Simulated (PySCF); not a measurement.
A species of formula C7H7F has this rotational fingerprint, computed with CAM-B3LYP/def2-SVPD in PySCF (dipole) on a GFN2-xTB geometry, gas phase:

* Rotational constants: A = 5018, B = 1467, C = 1143 MHz
* Dipole components: |μa| = 1.11 D, |μb| = 1.28 D, |μc| = 0.00 D
* Inertial defect: -3.22 u·Å²
* κ: -0.83

Problem. Which candidate fits, each taken in the one conformer that was computed?
A. `[F:1][CH2:2][c:3]1[cH:4][cH:5][cH:6][cH:7][cH:8]1` with F1–C2–C3–C4 180° (benzyl fluoride)
B. `C#C[C@@H]1C[C@]12C[C@@H]2F`
C. `Cc1ccc(F)cc1`

Solution. A. It is FCc1ccccc1, an asymmetric top, point group Cs. The candidates at the same level (rigid rotor, commonest isotopes):

```json
{"SMILES": "FCc1ccccc1", "A (MHz)": "5018", "B (MHz)": "1467", "C (MHz)": "1143", "μa (D)": "1.11", "μb (D)": "1.28", "μc (D)": "0.00", "Δ (u·Å²)": "-3.22", "point group": "Cs", "rotor": "asymmetric top"}
{"SMILES": "Cc1ccc(F)cc1", "A (MHz)": "5566", "B (MHz)": "1445", "C (MHz)": "1156", "μa (D)": "2.10", "μb (D)": "0.00", "μc (D)": "0.04", "Δ (u·Å²)": "-3.12", "point group": "Cs", "rotor": "asymmetric top"}
{"SMILES": "C#C[C@@H]1C[C@]12C[C@@H]2F", "A (MHz)": "3803", "B (MHz)": "1352", "C (MHz)": "1243", "μa (D)": "0.23", "μb (D)": "1.72", "μc (D)": "1.03", "Δ (u·Å²)": "-100.22", "point group": "C1", "rotor": "near-prolate asymmetric top"}
```

`C#C[C@@H]1C[C@]12C[C@@H]2F` has A 24 % too low; `Cc1ccc(F)cc1` has A 11 % too high. In the right answer the mirror of this Cs structure is the ab plane, so μc vanishes by symmetry. No structure here is proved a minimum.

Time and hardware: 3 timed runs behind this (TDDFT CAM-B3LYP/def2-SVPD; inputs of 15 atoms) needed 32 to 69 s of wall time each, on one thread (processor not recorded).
